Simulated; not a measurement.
For HgI₂ (P4₂/nmc, No. 137), PBE (plane waves, PAW) gives:

| Item | Value |
|---|---|
| equilibrium lattice constant a | 4.512 Å |
| lattice parameter c | 13.923 Å |
| bulk modulus | 2.92 GPa |
| cohesive energy | 1.25 eV/atom |

**Question.** What does r²SCAN (plane waves, PAW) give for the same quantities?

**Answer.** 
- lattice constant a: 4.450 Å (drops by 1.4 %)
- lattice parameter c: 12.996 Å (drops by 6.7 %)
- bulk modulus: 8.95 GPa (rises by 210 %)
- cohesive energy: 1.35 eV/atom (increases by 0.10 eV/atom)

Changes are worked out from the printed values.

Unless a cell is named, each level is at its own relaxed cell (PBE 47.24, r²SCAN 42.90 Å³/atom).

Levels without +SOC leave out spin–orbit coupling, which shifts energies and cells of such heavy elements.

Caveats: the bulk modulus is −V dP/dV from two relaxed cells at ±2 % in volume (PBE, r²SCAN); the cell is over a tenth larger than the published one: HgI₂ is layered, and PBE lacks the dispersion forces that hold the layers together, so mostly c is too long and the crystal too soft (PBE); the relaxation could not lower the start's symmetry, so the cell can be a saddle point above a distorted one (PBE, r²SCAN). The program's density-functional and Hartree–Fock values are scalar-relativistic unless marked +SOC, with PAW data made under PBE.
